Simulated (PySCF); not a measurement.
Geometries of 2 isomers of [C4H4F]+ (charge +1), from PBE0-D3(BJ)/def2-SVP geometry optimisation, gas phase (PySCF 2.14.0). One conformer each, no zero-point energy, no frequencies.

**Question.** Which is lower in electronic energy at this level?
A.
```xyz
9
angstrom
F      1.933    0.140   -1.031
C      1.303   -0.303    0.068
C     -0.128    0.018    0.021
C     -1.187    0.574   -0.652
C     -1.390    0.002    0.561
H      1.396   -1.402    0.176
H      1.723    0.148    0.989
H     -1.573    1.097   -1.531
H     -2.067   -0.271    1.375
```
B.
```xyz
9
angstrom
C     -1.245   -0.509   -0.005
C      0.100    0.045   -0.004
C      0.928    1.159    0.047
C      1.467   -0.080   -0.045
F      2.491   -0.808   -0.118
H     -2.011    0.274    0.047
H     -1.379   -1.122   -0.912
H     -1.345   -1.200    0.850
H      1.011    2.247    0.114
```

**Answer.** B. That is `c1(F)c(C)[cH+]1`, 7.6 kcal/mol below the other.

| SMILES | atoms numbered as above | E (Eh) | relative (kcal/mol) | relative (kJ/mol) | dipole about centre of mass (D) |
| --- | --- | --- | --- | --- | --- |
| Cc1[cH+]c1F | [CH3:1][c:2]1[cH+:3][c:4]1[F:5] | -253.83349 | 0.0 | 0.0 | 3.13 |
| FC[c+]1cc1 | [F:1][CH2:2][c+:3]1[cH:4][cH:5]1 | -253.82142 | 7.6 | 31.7 | 5.55 |

Time and hardware: of two timed runs behind this (PBE0-D3(BJ)/def2-SVP geometry optimisation; inputs of 9 atoms), the shorter took 13 s of wall time and the longer 34 s, on one thread (processor not recorded).
